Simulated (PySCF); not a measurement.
# One shape, several levels: doublet [SF2]+

We compute a comparison of 4 runs (U-r2SCAN/def2-TZVP, UB3LYP/def2-TZVP, UBLYP/def2-TZVP, UCCSD(T)/def2-TZVP) of doublet [SF2]+. Input form: a Python script.

The results are computed with PySCF 2.14.0.

3 further runs of the same task are left out: 3 set aside as unsound or not needed. Runs told in other sessions of the task aren't counted.

## (1) The system as given

[SF2]+ has 3 atoms, charge +1, and is taken as a doublet. SMILES of the parent species: `FSF`. The shape is that of a GFN2-xTB optimisation. That shape belongs to the parent species and isn't relaxed for this state.

Bond lengths: F1–S2 1.632 Å, S2–F3 1.632 Å. Angles: F1–S2–F3 97.2°.

## (2) The energy at U-r2SCAN/def2-TZVP (run 1)

geometry.xyz

```xyz
3

F      0.454740     1.131520     0.375070
S     -0.626960     0.131720    -0.328340
F      0.172220    -1.263230    -0.046730
```

input.py

```python
from pyscf import gto, dft

mol = gto.Mole()
mol.atom = 'geometry.xyz'
mol.spin = 1
mol.basis = 'def2-tzvp'
mol.verbose = 3
mol.max_memory = 1860
mol.charge = 1
mol.build()

ks = dft.UKS(mol, xc='r2scan')
ks.conv_tol = 1e-10
ks.grids.level = 5
ks.kernel()
if not ks.converged:
    ks = ks.newton().run(ks.mo_coeff, ks.mo_occ)

energy = ks.e_tot
print('E(%s) = %.9f' % ('R2SCAN', energy))
```

Command:

```
OMP_NUM_THREADS=1 python input.py
```

Log:

```text
WARN: HOMO -0.234714580291261 >= LUMO -0.234714580291296

converged SCF energy = -597.444723189355  <S^2> = 0.75675132  2S+1 = 2.00674
E(R2SCAN) = -597.444723189
```

Wall time 47 s (1 thread of Arm Neoverse V1, shared host); peak memory 0.54 GiB.

## (3) A single-point energy at UB3LYP/def2-TZVP (run 2)

calc.py

```python
from pyscf import gto, dft

molecule = gto.M(
    atom=[
    ('F', (0.454740, 1.131520, 0.375070)),
    ('S', (-0.626960, 0.131720, -0.328340)),
    ('F', (0.172220, -1.263230, -0.046730)),
],
    charge=1,
    verbose=4,
    basis='def2-tzvp',
    max_memory=1860,
    spin=1,
)

mf = dft.UKS(molecule, xc='b3lyp')
mf.grids.level = 5
mf.conv_tol = 1e-10
mf.kernel()
if not mf.converged:
    mf = mf.newton().run(mf.mo_coeff, mf.mo_occ)

etot = mf.e_tot
print('Final energy', etot)
```

Command:

```
OMP_NUM_THREADS=1 python calc.py
```

Log:

```text
PySCF version 2.14.0

[INPUT] num. atoms = 3
[INPUT] num. electrons = 33
[INPUT] charge = 1
[INPUT] spin (= nelec alpha-beta = 2S) = 1
[INPUT] symmetry False subgroup None
[INPUT] Mole.unit = angstrom
[INPUT] Symbol           X                Y                Z      unit          X                Y                Z       unit  Magmom
[INPUT]  1 F      0.454740000000   1.131520000000   0.375070000000 AA    0.859334057885   2.138262904468   0.708779577541 Bohr   0.0
[INPUT]  2 S     -0.626960000000   0.131720000000  -0.328340000000 AA   -1.184782691057   0.248914725128  -0.620472675740 Bohr   0.0
[INPUT]  3 F      0.172220000000  -1.263230000000  -0.046730000000 AA    0.325448633173  -2.387158732334  -0.088306901801 Bohr   0.0

[... 86 lines left out ...]
converged SCF energy = -597.563243556174  <S^2> = 0.75442393  2S+1 = 2.0044191
Final energy -597.5632435561743
```

Wall time 20 s (1 thread of Arm Neoverse V1, shared host); peak memory 0.49 GiB.

## (4) The energy at UBLYP/def2-TZVP (run 3)

job.py

```python
from pyscf import gto, dft

system = gto.M(
    atom=[
    ('F', (0.454740, 1.131520, 0.375070)),
    ('S', (-0.626960, 0.131720, -0.328340)),
    ('F', (0.172220, -1.263230, -0.046730)),
],
    spin=1,
    verbose=3,
    basis='def2-tzvp',
    max_memory=1860,
    charge=1,
)

ks = dft.UKS(system, xc='blyp')
ks.grids.level = 5
ks.conv_tol = 1e-10
ks.kernel()
if not ks.converged:
    ks = ks.newton().run(ks.mo_coeff, ks.mo_occ)

energy = ks.e_tot
print('Final energy', energy)
```

Command:

```
OMP_NUM_THREADS=1 python job.py
```

Log:

```text
WARN: HOMO -0.220768690690093 >= LUMO -0.220768690690115

converged SCF energy = -597.561286526178  <S^2> = 0.75271187  2S+1 = 2.00271
Final energy -597.561286526178
```

Run time: 18 s. Hardware: 1 thread of Arm Neoverse V1, shared host; peak memory 0.49 GiB.

## (5) A single-point energy at UCCSD(T)/def2-TZVP (run 4)

job.py

```python
from pyscf import gto, scf, cc

mol = gto.M(
    atom='''
F      0.859334     2.138263     0.708780
S     -1.184783     0.248915    -0.620473
F      0.325449    -2.387159    -0.088307
''',
    verbose=3,
    unit='bohr',
    max_memory=1860,
    basis='def2-tzvp',
    charge=1,
    spin=1,
)

hf = scf.UHF(mol)
hf.conv_tol = 1e-10
hf.kernel()
if not hf.converged:
    hf = hf.newton().run(hf.mo_coeff, hf.mo_occ)

mycc = cc.CCSD(hf, frozen=7)
mycc.kernel()
e_t = mycc.ccsd_t()
e_tot = mycc.e_tot + e_t
print('E = %.10f Eh' % e_tot)
```

Command:

```
OMP_NUM_THREADS=1 python job.py
```

Log:

```text
converged SCF energy = -596.080718845229  <S^2> = 0.77325393  2S+1 = 2.0231203
E(UCCSD) = -596.7454369947681  E_corr = -0.6647181495387595
UCCSD(T) correction = -0.0274358358800902
E = -596.7728728306 Eh
```

It took 3.6 min on 1 thread of Arm Neoverse V1, shared host; peak memory 3.2 GiB.

## (6) The series

```tsv
run	level	integration grid	frozen core orbitals	energy (Eh)	HOMO energy (eV)	LUMO energy (eV)	⟨S²⟩	wall time
1	U-r2SCAN/def2-TZVP	5	–	-597.444723	-16.28	-14.00	0.757	47 s
2	UB3LYP/def2-TZVP	5	–	-597.563244	-17.26	-13.62	0.754	20 s
3	UBLYP/def2-TZVP	5	–	-597.561287	-15.61	-14.19	0.753	18 s
4	UCCSD(T)/def2-TZVP	–	7	-596.772873	-22.36	-8.74	0.773	3.6 min
```

## (7) What came out

```
                                                         quantity          value
                                              run 4: total energy  -596.77287 Eh
run 4: HOMO energy (Hartree–Fock orbitals) (highest over α and β)      -22.36 eV
 run 4: LUMO energy (Hartree–Fock orbitals) (lowest over α and β)       -8.74 eV
               run 4: correlation energy (7 core orbitals frozen)     -692.2 mEh
                                            run 4: (T) correction     -27.44 mEh
                         run 4: ⟨S²⟩ of the reference determinant          0.773
                                             run 4: T1 diagnostic          0.026
```

In words: Totals of different functionals can't be ranked against each other. All runs together took 5 min, the longest 3.6 min.
